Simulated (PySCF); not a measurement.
acetone cation (C₃H₆O), SMILES O=C(C)C (connectivity only; charge and spin as stated), charge +1, multiplicity 2.

The structure is a stationary point at r2SCAN-D4/def2-SVP. The spin state was assumed, not searched.

Two levels are set side by side: PBE/def2-TZVP (PySCF) and M06-2X/def2-TZVP (PySCF). Same geometry, gas phase. Differences are taken from unrounded values.

| quantity | PBE |
|---|---|
| α-spin orbital gap (eV) | 5.71 |
| β-spin orbital gap (eV) | 2.68 |
| mean polarisability (bohr³) | 38.1 |

Task: These are the PBE values. What does M06-2X give? (The exact figures need the calculation; the answer reports its results.)

Result: 
| quantity | M06-2X | PBE minus M06-2X |
|---|---|---|
| α-spin orbital gap (eV) | 11.09 | -5.38 |
| β-spin orbital gap (eV) | 7.98 | -5.31 |
| mean polarisability (bohr³) | 36.3 | 1.8 |

PBE's more diffuse valence density responds more strongly to a field. Differences between two approximate levels are no errors against the true value.

Rough cost on one machine, each run with all the roots and properties that it gave: M06-2X against PBE about 2 times.
